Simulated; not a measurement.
## Energy profile

The step: C₂H₄O (CC=O) + HF → C₂H₄O (C=CO) + HF; bonds formed: H1–F7, O5–H6; bonds broken: H1–C2, H6–F7 (atoms numbered as in the saddle structure below).

```xyz
9
angstrom
H -0.7901 0.5778 0.5257
C 0.5395 0.5179 0.4845
C 0.5646 -0.7125 -0.1835
H 1.2624 -1.5127 0.0752
O -0.3065 -1.0289 -1.0587
H -1.1181 -0.3447 -0.8874
F -1.8575 0.4797 -0.1167
H 0.4932 1.3945 -0.1641
H 1.2126 0.6290 1.3251
```

Electronic energies by CCSD(T) at an estimated basis limit (MP2 extrapolated from triple and quadruple zeta, plus CCSD(T) − MP2 in triple zeta), on PBE0-D4/def2-TZVP structures; C$_{2}$H$_{5}$FO, singlet; no counterpoise correction. Program: an electronic-structure code. Basis: def2-TZVPP and def2-QZVPP. Cores are frozen in the correlated methods. Extrapolation: Hartree–Fock as exp(−7.88 √X), correlation as X^−2.97.

(1) Give the profile in kcal/mol, counted from the separated reactants. (An estimate is asked for; the value comes from the calculation.)

No T1 diagnostic of these runs exceeds 0.019.

Results:

(1) The calculation gives:
```tsv
point	kcal/mol
separated: C$_{2}$H$_{4}$O (linked as [CH3][CH][O]; H1, C2, C3, H4, O5, H8, H9; singlet) + HF (H6, F7; singlet)	0.00
start structure	-9.71
saddle	31.29
end structure	4.11
separated: HF (H1, F7; singlet) + C$_{2}$H$_{4}$O (linked as [CH2][CH][OH]; C2, C3, H4, O5, H6, H8, H9; singlet)	8.87
```

For scale, one of the runs: CCSD(T)/def2-TZVPP, 194 basis functions, launched by `dft run in.yaml --threads 4 --pin off --events-out ev --progress --plain --max-ram 9574MiB`. Hardware: 4 CPU threads of a Oxide Virtual Turin-like, shared host. Wall time 41 s; peak host memory 2.4 GiB.
